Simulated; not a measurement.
`CCC(C)S` + H₂ → `CCCS` + CH₄  (hydrogenolysis of a C–C bond)

Computed with an electronic-structure code on PBE0-D4/def2-TZVP structures; ΔE is electronic, products minus reactants. CBS: MP2 limit from def2 TZ/QZ plus the TZ coupled-cluster correction, frozen cores. This one scheme is used for every species. Functionals use def2-TZVPP. One conformer a species, not always the lowest.

| level | ΔE (kJ/mol) | difference from CCSD(T)/CBS |
| --- | --- | --- |
| PBE-D4 | -61.6 | -1.9 |
| r2SCAN-D4 | -63.3 | -3.6 |
| PBE0-D4 | -64.1 | -4.4 |
| ωB97M-V | -63.0 | -3.3 |
| B2PLYP | -70.1 | -10.4 |
| PBE | -68.9 | -9.2 |
| r2SCAN | -65.3 | -5.6 |
| PBE0 | -70.3 | -10.6 |
| HF/def2-TZVPP | -86.2 | -26.5 |
| SCS-MP2/def2-TZVPP | -61.2 | -1.5 |
| CCSD/def2-TZVPP | -66.1 | -6.4 |
| HF/def2-QZVPP | -86.2 | -26.5 |
| MP2/def2-QZVPP | -54.9 | 4.8 |
| SCS-MP2/def2-QZVPP | -60.5 | -0.8 |
| HF/CBS(def2) | -86.1 | -26.4 |
| MP2/CBS(def2) | -54.3 | 5.4 |
| CCSD(T)/CBS | -59.7 | 0 |

Largest T1 diagnostic among the species: 0.009.

The D4 term adds +11.4 kJ/mol with B3LYP and +6.3 kJ/mol with PBE0; it sums over pairs of atoms, weighted by their polarisabilities, and B3LYP, whose exchange is more repulsive, gets the larger term. In def2-TZVPP, CCSD(T) changes the Hartree–Fock value by +25.1 kJ/mol (the triples alone add +4.9 kJ/mol) and MP2 changes it by +30.4 kJ/mol.

B3LYP here is the variant with VWN-RPA as its local correlation; programs differ in this.

CCSD(T)/CBS has its own doubt, a few kJ/mol and more with outer-core shells, so smaller differences from it don't rank the levels.

Wall times of runs on species here (2 to 15 atoms): B97M-V/def2-TZVPP single point (3 runs), 0.15 to 9.5 s each; PBE0-D4/def2-TZVP vibrational analysis (3 runs), 0.15 s to 4.3 min each; wB97M-V/def2-TZVPP single point (4 runs), 0.15 to 13 s each; CCSD(T)/def2-TZVPP single point (4 runs), 0.1 s to 5.2 min each. They ran on 2 to 4 threads of Intel Xeon or Intel Xeon Platinum 8488C (where recorded). Some hosts were shared, and the program was a development build.
